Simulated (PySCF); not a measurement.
# Two attempts at SiH4S (Si(SH)H3)

Aim: the excited states of SiH4S (Si(SH)H3) at CIS/def2-TZVP (density fitting with def2-universal-jkfit, Cartesian functions, spin of roots singlet).

Program for the calculation: PySCF 2.14.0.

4 further runs of the same task are left out: 2 for a known fault of the program, 2 set aside as unsound or not needed.

## 1. The molecule

The species is SiH4S (6 atoms), meant as a singlet with charge 0. SMILES: `[H][Si]([H])([H])S`. The coordinates come from a GFN2-xTB relaxation.

Bond lengths: Si1–S2 2.147 Å, S2–H3 1.325 Å, Si1–H4 1.452 Å, Si1–H5 1.457 Å, Si1–H6 1.458 Å. Angles: Si1–S2–H3 97.0°, S2–Si1–H4 103.2°, S2–Si1–H5 107.7°, S2–Si1–H6 107.7°, H4–Si1–H5 113.2°, H4–Si1–H6 113.1°, H5–Si1–H6 111.3°.

## 2. The input as first written

The input, input.py:

```python
from pyscf import gto, scf, tdscf

mol = gto.M(
    atom='''
Si   0.201210  -0.014540  -0.544580
S    0.253720   0.019820   1.601470
H   -1.056810   0.059910   1.795240
H    1.606010  -0.020690  -0.909950
H   -0.503230   1.180600  -0.990160
H   -0.500900  -1.225100  -0.952020
''',
    spin=4,
    symmetry=True,
    verbose=4,
    max_memory=1860,
    basis='def2-tzvp',
)

mf = scf.UHF(mol)
mf = mf.density_fit(auxbasis='def2-universal-jkfit')
mf.max_cycle = 60
mf.kernel()

e_final = mf.e_tot
print('E(%s) = %.9f' % ('CIS', e_final))

td = tdscf.TDA(mf)
td.nstates = 10
td.kernel()
td.analyze()
roots = td.e * 27.211386
osc = td.oscillator_strength()
print('state   eV      nm      f')
for i, (w, f) in enumerate(zip(roots, osc), 1):
    print('%3d %9.4f %8.1f %9.5f' % (i, w, 1239.842 / w, f))
```

Started as:

```
$ OMP_NUM_THREADS=1 python input.py
```

The program printed:

```text
PySCF version 2.14.0

[INPUT] num. atoms = 6
[INPUT] num. electrons = 34
[INPUT] charge = 0
[INPUT] spin (= nelec alpha-beta = 2S) = 4
[INPUT] symmetry True subgroup None
[INPUT] Mole.unit = angstrom
[INPUT] Symbol           X                Y                Z      unit          X                Y                Z       unit  Magmom
[INPUT]  1 Si     0.201210000000  -0.014540000000  -0.544580000000 AA    0.380231793524  -0.027476617851  -1.029107052916 Bohr   0.0
[INPUT]  2 S      0.253720000000   0.019820000000   1.601470000000 AA    0.479461312325   0.037454371789   3.026339696707 Bohr   0.0
[INPUT]  3 H     -1.056810000000   0.059910000000   1.795240000000 AA   -1.997081465702   0.113213492123   3.392511927864 Bohr   0.0
[INPUT]  4 H      1.606010000000  -0.020690000000  -0.909950000000 AA    3.034919053313  -0.039098433517  -1.719556287048 Bohr   0.0
[INPUT]  5 H     -0.503230000000   1.180600000000  -0.990160000000 AA   -0.950966877665   2.231010662662  -1.871131219499 Bohr   0.0
[INPUT]  6 H     -0.500900000000  -1.225100000000  -0.952020000000 AA   -0.946563815795  -2.315103475205  -1.799057065108 Bohr   0.0

[... 34 lines left out ...]
WARN: HOMO 0.0869343032404473 >= LUMO -0.382240020988672
[... 5 lines left out ...]
WARN: HOMO -0.175003948269168 >= LUMO -0.241469940569274
[... 5 lines left out ...]
WARN: HOMO -0.147546839626745 >= LUMO -0.166923649308206
[... 74 lines left out ...]
converged SCF energy = -688.374096824394  <S^2> = 6.0241695  2S+1 = 5.0096585
[... 69 lines left out ...]
      19a ->   21a      0.19115
      19a ->   25a      0.71518
      19a ->   27a      0.35771
      14b ->   16b     -0.48203
      15b ->   16b      0.19915
      19a ->   21a     -0.11371
      19a ->   25a     -0.46281
      19a ->   27a     -0.20162
      14b ->   16b     -0.74755
      15b ->   16b      0.30784

** Transition electric dipole moments (AU) **
state          X           Y           Z        Dip. S.      Osc.
  1        -0.3969     -0.0301      0.2809      0.2374      0.0101
  2        -0.0625      0.2621      0.0253      0.0733      0.0032
  3         0.0083     -0.0253     -0.9746      0.9506      0.0568
[... 6 lines of this table left out ...]
 10         0.0054     -0.3471     -0.0077      0.1206      0.0131

** Transition velocity dipole moments (imaginary part, AU) **
state          X           Y           Z        Dip. S.      Osc.
  1         0.0325      0.0031     -0.0033      0.0011      0.0112
  2         0.0050     -0.0221      0.0002      0.0005      0.0052
  3         0.0222     -0.0002     -0.0127      0.0007      0.0049
[... 6 lines of this table left out ...]
 10        -0.0001     -0.0323     -0.0014      0.0010      0.0043

** Transition magnetic dipole moments (imaginary part, AU) **
state          X           Y           Z
  1         0.0616     -0.3043      0.0072
  2        -0.4503     -0.0469     -0.0466
  3         0.0040     -0.4564      0.0054
[... 6 lines of this table left out ...]
 10         0.0339      0.0048     -0.2018
state   eV      nm      f
  1    1.7389    713.0   0.01011
  2    1.7887    693.1   0.00321
  3    2.4385    508.5   0.05679
[... 6 lines of this table left out ...]
 10    4.4209    280.4   0.01306
```

Wall time 68 s (1 thread of Arm Neoverse V2, shared host); peak memory 0.21 GiB.

## 3. Diagnosis

It ran to the end. The result can't be trusted all the same.

Cause: the spin state typed doesn't suit the molecule. To mend it: multiplicity 1 in place of 5.

## 4. Try two

The input, calc.py:

```python
from pyscf import gto, tdscf

molecule = gto.M(
    atom='''
Si   0.201210  -0.014540  -0.544580
S    0.253720   0.019820   1.601470
H   -1.056810   0.059910   1.795240
H    1.606010  -0.020690  -0.909950
H   -0.503230   1.180600  -0.990160
H   -0.500900  -1.225100  -0.952020
''',
    max_memory=1860,
    symmetry=True,
    verbose=4,
    cart=True,
    spin=0,
    basis='def2-tzvp',
)

calc0 = molecule.RHF()
calc0 = calc0.density_fit(auxbasis='def2-universal-jkfit')
calc0.damp = 0.6
calc0.diis_start_cycle = 8
calc0 = calc0.newton()
calc0.kernel()

e_final = calc0.e_tot
print(f'total energy: {e_final:.8f} hartree')

td = tdscf.TDA(calc0)
td.nstates = 10
td.kernel()
td.analyze()
roots = td.e * 27.211386
osc = td.oscillator_strength()
print('state   eV      nm      f')
for i, (w, f) in enumerate(zip(roots, osc), 1):
    print('%3d %9.4f %8.1f %9.5f' % (i, w, 1239.842 / w, f))
```

Started as:

```
$ OMP_NUM_THREADS=1 python calc.py
```

The program printed:

```text
PySCF version 2.14.0

[INPUT] num. atoms = 6
[INPUT] num. electrons = 34
[INPUT] charge = 0
[INPUT] spin (= nelec alpha-beta = 2S) = 0
[INPUT] symmetry True subgroup None
[INPUT] Mole.unit = angstrom
[INPUT] Cartesian GTO integrals (6d 10f)
[INPUT] Symbol           X                Y                Z      unit          X                Y                Z       unit  Magmom
[INPUT]  1 Si     0.201210000000  -0.014540000000  -0.544580000000 AA    0.380231793524  -0.027476617851  -1.029107052916 Bohr   0.0
[INPUT]  2 S      0.253720000000   0.019820000000   1.601470000000 AA    0.479461312325   0.037454371789   3.026339696707 Bohr   0.0
[INPUT]  3 H     -1.056810000000   0.059910000000   1.795240000000 AA   -1.997081465702   0.113213492123   3.392511927864 Bohr   0.0
[INPUT]  4 H      1.606010000000  -0.020690000000  -0.909950000000 AA    3.034919053313  -0.039098433517  -1.719556287048 Bohr   0.0
[INPUT]  5 H     -0.503230000000   1.180600000000  -0.990160000000 AA   -0.950966877665   2.231010662662  -1.871131219499 Bohr   0.0
[INPUT]  6 H     -0.500900000000  -1.225100000000  -0.952020000000 AA   -0.946563815795  -2.315103475205  -1.799057065108 Bohr   0.0

[... 53 lines left out ...]
converged SCF energy = -688.837001721213
total energy: -688.83700172 hartree
[... 63 lines left out ...]
      16 -> 24       -0.11046
      17 -> 19       -0.11820
      17 -> 25       -0.24846
      13 -> 19       -0.11996
      15 -> 18       -0.33578
      16 -> 18       -0.10026
      16 -> 20       -0.47913
      16 -> 22        0.17307
      16 -> 23       -0.13724
      17 -> 21       -0.15093

** Transition electric dipole moments (AU) **
state          X           Y           Z        Dip. S.      Osc.
  1         0.0034      0.0390      0.0037      0.0015      0.0003
  2         0.0104      0.3935     -0.0061      0.1550      0.0277
  3         0.0104     -0.0455     -0.0001      0.0022      0.0005
[... 6 lines of this table left out ...]
 10         0.0164      0.0020      0.7859      0.6179      0.1573

** Transition velocity dipole moments (imaginary part, AU) **
state          X           Y           Z        Dip. S.      Osc.
  1         0.0021      0.0506     -0.0003      0.0026      0.0070
  2         0.0036      0.1384     -0.0023      0.0192      0.0478
  3         0.0046     -0.0066      0.0004      0.0001      0.0001
[... 6 lines of this table left out ...]
 10        -0.0181      0.0007      0.2137      0.0460      0.0803

** Transition magnetic dipole moments (imaginary part, AU) **
state          X           Y           Z
  1         0.4561     -0.0011      0.4547
  2         0.7681     -0.0230      0.0341
  3         0.5036      0.0035     -0.5589
[... 6 lines of this table left out ...]
 10         0.0062      0.5526      0.0131
state   eV      nm      f
  1    6.6654    186.0   0.00025
  2    7.2846    170.2   0.02766
  3    8.5559    144.9   0.00046
[... 6 lines of this table left out ...]
 10   10.3916    119.3   0.15732
```

Run time: 60 s. Hardware: 1 thread of Arm Neoverse V2, shared host; peak memory 0.21 GiB.

The roots found:

```
excited state  energy (eV)  strength
            1        6.665    0.0003
            2        7.285    0.0277
            3        8.556    0.0005
            4        8.799    0.0120
            5        8.981    0.0514
            6        9.282    0.0012
            7        9.786    0.2746
            8       10.160    0.5598
            9       10.207    0.0083
           10       10.392    0.1573
```

## 5. Outcome

At CIS/def2-TZVP (density fitting with def2-universal-jkfit, Cartesian functions, spin of roots singlet):

```
                             quantity          value
    ground-state or mean-field energy  -688.83700 Eh
 dipole moment (Hartree–Fock density)         1.50 D
  HOMO energy (Hartree–Fock orbitals)      -10.16 eV
  LUMO energy (Hartree–Fock orbitals)        2.79 eV
HOMO–LUMO gap (Hartree–Fock orbitals)       12.95 eV
     lowest singlet excitation energy        6.67 eV
```

What this shows: The brightest of the 10 transitions from the ground state lies at 10.16 eV (122 nm, f = 0.560); the lowest, at 6.67 eV, has f = 0.000. The basis has no diffuse functions, so Rydberg states are missing or pushed up, and the true lowest state may lie lower.
